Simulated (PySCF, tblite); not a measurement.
# C₃H₉N: changes of charge, part 2 of 2

tblite 0.8.0 and PySCF 2.14.0. Atoms count from 0. Earlier steps stand in the parts before.

## Step 11: Harmonic vibrations (C3H9N+ (doublet), CC(C)[NH2+]): PBE0-D3(BJ)/def2-SVP

What the job is given:

```
{"job": {"xc": "PBE0", "basis": "def2-SVP", "d3": "d3bj", "grid": 2, "kind": "hessian"}, "charge": 1, "multiplicity": 2}
C     -0.697253     1.178750     0.383517
C     -0.031388     0.003096    -0.320077
C      1.356395    -0.383691     0.174593
N     -0.890036    -1.108041    -0.446469
H     -0.055152     2.063847     0.289906
H     -0.821625     0.954709     1.453926
H     -1.676869     1.425604    -0.052002
H      0.094277     0.313599    -1.405014
H      1.787099    -1.217155    -0.399990
H      1.312311    -0.660990     1.238850
H      2.028204     0.477994     0.071403
H     -0.524471    -2.053501    -0.601143
H     -1.909386    -0.997520    -0.462959
```

The log of the run:

```text
coarse grid: 9904 points
cycle   1  E = -173.7908244417  dE =  4.590e-01  |g| = 2.482e-01  |ddm| = 2.327e+00
cycle   2  E = -173.7764134250  dE =  1.441e-02  |g| = 3.126e-01  |ddm| = 6.720e-01
cycle   3  E = -173.8257117663  dE = -4.930e-02  |g| = 5.787e-02  |ddm| = 3.086e-01
cycle   4  E = -173.8269334353  dE = -1.222e-03  |g| = 2.278e-02  |ddm| = 5.537e-02
cycle   5  E = -173.8272435409  dE = -3.101e-04  |g| = 7.586e-03  |ddm| = 2.633e-02
cycle   6  E = -173.8272829254  dE = -3.938e-05  |g| = 2.419e-03  |ddm| = 1.189e-02
cycle   7  E = -173.8272877228  dE = -4.797e-06  |g| = 1.070e-03  |ddm| = 4.326e-03
final grid: 92968 points
cycle   8  E = -173.8477695337  dE = -2.292e-05  |g| = 5.505e-03  |ddm| = 1.430e-02
cycle   9  E = -173.8477671079  dE =  2.426e-06  |g| = 5.958e-03  |ddm| = 1.017e-02
cycle  10  E = -173.8477855918  dE = -1.848e-05  |g| = 3.130e-04  |ddm| = 5.301e-03
cycle  11  E = -173.8477856290  dE = -3.717e-08  |g| = 1.357e-04  |ddm| = 3.346e-04
cycle  12  E = -173.8477856378  dE = -8.833e-09  |g| = 4.064e-05  |ddm| = 1.367e-04
cycle  13  E = -173.8477856389  dE = -1.080e-09  |g| = 1.614e-05  |ddm| = 5.679e-05
cycle  14  E = -173.8477856390  dE = -1.795e-10  |g| = 6.083e-06  |ddm| = 2.149e-05
cycle  15  E = -173.8477856391  dE = -2.461e-11  |g| = 1.630e-06  |ddm| = 8.894e-06
converged SCF energy = -173.8477856391

mode    cm-1
  1     189.0
  2     207.8
  3     242.8
  4     359.1
  5     401.9
  6     419.7
  7     696.9
  8     821.5
  9     886.0
 10     955.7
 11     981.3
 12     998.1
 13    1052.1
 14    1101.1
 15    1154.5
 16    1252.9
 17    1281.2
 18    1380.9
 19    1402.7
 20    1442.0
 21    1453.8
 22    1463.5
 23    1471.7
 24    1583.0
 25    2718.3
 26    3070.9
 27    3073.2
 28    3174.2
 29    3174.7
 30    3197.4
 31    3199.9
 32    3474.4
 33    3598.9
ZPE 310.319  H(298)-E 328.321  G(298)-E 235.497 kJ/mol  S 311.33 J/(mol K)
```

Run time: 5.6 min. Hardware: 1 thread of Arm Neoverse V1, shared host; peak memory 1.7 GiB.

Zero-point energy 310.32 kJ/mol (xTB gave 298.47).

## Step 12: Single point (C₃H₉N): wB97X-D3(BJ)/ma-def2-TZVP

Geometry: PBE0-D3(BJ)/def2-SVP, that of another charge or spin state.

The job, as its differences from that of step 11:

```diff
@@ -1,2 +1,2 @@
-{"job": {"xc": "PBE0", "basis": "def2-SVP", "d3": "d3bj", "grid": 2, "kind": "hessian"}, "charge": 1, "multiplicity": 2}
+{"job": {"kind": "sp", "xc": "wB97X", "basis": "ma-def2-TZVP", "d3": "d3bj", "grid": 2}, "charge": 0, "multiplicity": 1}
 C     -0.697253     1.178750     0.383517
```

The log of the run:

```text
coarse grid: 9904 points
cycle   1  E = -174.6249427608  dE =  3.445e-01  |g| = 3.139e-01  |ddm| = 2.292e+00
cycle   2  E = -174.6381390224  dE = -1.320e-02  |g| = 2.505e-01  |ddm| = 4.275e-01
cycle   3  E = -174.6497640957  dE = -1.163e-02  |g| = 3.122e-02  |ddm| = 1.445e-01
cycle   4  E = -174.6500349930  dE = -2.709e-04  |g| = 1.301e-02  |ddm| = 6.565e-02
cycle   5  E = -174.6500771798  dE = -4.219e-05  |g| = 2.458e-03  |ddm| = 1.844e-02
cycle   6  E = -174.6500804939  dE = -3.314e-06  |g| = 5.501e-04  |ddm| = 1.071e-02
final grid: 92968 points
cycle   7  E = -174.6352857179  dE = -4.418e-05  |g| = 2.583e-03  |ddm| = 4.459e-02
cycle   8  E = -174.6352868014  dE = -1.083e-06  |g| = 1.703e-03  |ddm| = 5.863e-03
cycle   9  E = -174.6352874175  dE = -6.160e-07  |g| = 2.781e-04  |ddm| = 1.300e-03
cycle  10  E = -174.6352874423  dE = -2.480e-08  |g| = 1.339e-04  |ddm| = 6.925e-04
cycle  11  E = -174.6352874465  dE = -4.240e-09  |g| = 2.351e-05  |ddm| = 1.217e-04
converged SCF energy = -174.6352874465
```

It took 9.4 s on 1 thread of Arm Neoverse V1, shared host; peak memory 0.65 GiB.

## Step 13: Single point (C3H9N+ (doublet), CC(C)[NH2+]): wB97X-D3(BJ)/ma-def2-TZVP

Geometry: PBE0-D3(BJ)/def2-SVP.

The job, as its differences from that of step 12:

```diff
@@ -1,2 +1,2 @@
-{"job": {"kind": "sp", "xc": "wB97X", "basis": "ma-def2-TZVP", "d3": "d3bj", "grid": 2}, "charge": 0, "multiplicity": 1}
+{"job": {"kind": "sp", "xc": "wB97X", "basis": "ma-def2-TZVP", "d3": "d3bj", "grid": 2}, "charge": 1, "multiplicity": 2}
 C     -0.697253     1.178750     0.383517
```

The log of the run:

```text
final grid: 92968 points
cycle   1  E = -174.2824219141  dE = -2.413e-02  |g| = 3.429e-01  |ddm| = 5.749e-01
cycle   2  E = -174.2906359055  dE = -8.214e-03  |g| = 3.079e-01  |ddm| = 3.351e-01
cycle   3  E = -174.3285797411  dE = -3.794e-02  |g| = 1.650e-02  |ddm| = 1.721e-01
cycle   4  E = -174.3288381266  dE = -2.584e-04  |g| = 1.073e-02  |ddm| = 2.200e-02
cycle   5  E = -174.3289676041  dE = -1.295e-04  |g| = 3.995e-03  |ddm| = 1.713e-02
cycle   6  E = -174.3290136230  dE = -4.602e-05  |g| = 1.876e-03  |ddm| = 1.131e-02
cycle   7  E = -174.3290233010  dE = -9.678e-06  |g| = 6.796e-04  |ddm| = 5.697e-03
cycle   8  E = -174.3290244322  dE = -1.131e-06  |g| = 2.541e-04  |ddm| = 2.244e-03
cycle   9  E = -174.3290245372  dE = -1.050e-07  |g| = 7.783e-05  |ddm| = 6.356e-04
cycle  10  E = -174.3290245505  dE = -1.328e-08  |g| = 2.200e-05  |ddm| = 2.558e-04
cycle  11  E = -174.3290245514  dE = -9.751e-10  |g| = 6.518e-06  |ddm| = 5.795e-05
converged SCF energy = -174.3290245514
```

It took 25 s on 1 thread of Arm Neoverse V1, shared host; peak memory 0.74 GiB.

## Step 14: Changes of charge: wB97X-D3(BJ)/ma-def2-TZVP

This step combines the energies above: geometries from PBE0-D3(BJ)/def2-SVP, zero-point and thermal terms from PBE0-D3(BJ)/def2-SVP.

What the job is given:

```
{"job": {"kind": "rx", "dirs": [1], "geom": {"xc": "PBE0", "basis": "def2-SVP", "d3": "d3bj", "grid": 1}, "hess": 1, "level": {"xc": "wB97X", "basis": "ma-def2-TZVP", "d3": "d3bj"}}, "charge": 0, "multiplicity": 1}
C     -0.654975     1.171915     0.367527
C     -0.053908    -0.023678    -0.355586
C      1.334546    -0.352840     0.171469
N     -0.918826    -1.177711    -0.162528
H     -0.023271     2.065691     0.253332
H     -0.763200     0.949318     1.440532
H     -1.653932     1.416171    -0.028675
H      0.054739     0.255915    -1.428083
H      1.766175    -1.217101    -0.358880
H      1.282365    -0.606492     1.241769
H      2.022699     0.495945     0.041533
H     -0.557044    -1.979863    -0.675230
H     -1.845527    -0.991500    -0.541813
```

Output (the driver's rows laid out field by field):

```text
ionisation and electron attachment, wB97X-D3(BJ)/ma-def2-TZVP // PBE0-D3(BJ)/def2-SVP

row 1
  change                  oxidation
  charge                  1
  multiplicity            2
  vertical_ev             9.48
  vertical_s2             0.755
  formula                 C3H9N
  smiles                  CC(C)[NH2+]
  kept                    yes
  pieces                  1
  point_group             Cs
  adiabatic_electronic_ev 8.7504
  adiabatic_ev            8.6702
  free_energy_ev          8.6405
  s2                      0.755
  bonds_moved             1 3 1.455 1.41; 1 7 1.114 1.135; 3 11 1.018 1.025; 3 12 1.018 1.025
  spin_on                 3 N 0.837; 7 H 0.13
  charge_moved            3 N 0.453; 7 H 0.134; 11 H 0.1; 12 H 0.099
  vertical_back_ev        8.3338
  relaxation_parent_ev    0.4166
  relaxation_ion_ev       0.7296
  reorganisation_ev       1.1462
```

It took 10 min on 1 thread of Arm Neoverse V1, shared host; peak memory 0.74 GiB.

Energy taken up on oxidation, or given off on reduction (eV; adiabatic with zero-point energy):

| change | product | vertical | adiabatic | free energy | reorganisation | ⟨S²⟩ |
| --- | --- | --- | --- | --- | --- | --- |
| oxidation (multiplicity 2) | CC(C)[NH2+] | 9.48 | 8.67 | 8.64 | 1.15 | 0.76 |

On oxidation to multiplicity 2 charge changes most on N3 (+0.45 e), H7 (+0.13 e), H11 (+0.10 e); the spin sits on N3 (0.84), H7 (0.13); the bond C1–N3 goes from 1.455 to 1.410 Å.

## Step 15: Outcome

What follows sums up all 2 parts.

```
                                     quantity                                value
    strongest single infrared mode (GFN2-xTB)                2760 cm⁻¹, 142 km/mol
                 zero-point energy (GFN2-xTB)                        74.4 kcal/mol
                                  point group                                   Cs
         rotational constants (main isotopes)                 8.41, 8.00, 4.69 GHz
        surface potential, least and greatest                   -1.71 V and 1.37 V
ionisation energy (wB97X-D3(BJ)/ma-def2-TZVP)  vertical 9.48 eV, adiabatic 8.67 eV
```

What this shows: No mode is imaginary among the 33: a minimum at this level. The strongest single mode, at 2760 cm⁻¹, moves mainly H7. Unscaled tight-binding wavenumbers are off by several per cent, some by more. Its intensities can rank the bands wrongly. Relaxing lowered the energy by 0.029 eV in 3 steps; the close pair that moved most is C2–H9, from 1.086 to 1.101 Å (PBE0/def2-SVP). At wB97X-D3(BJ)/ma-def2-TZVP, relaxation with the zero-point term after oxidation moves the energy taken up from 9.48 eV (vertical) to 8.67 eV (adiabatic, with zero-point energy).
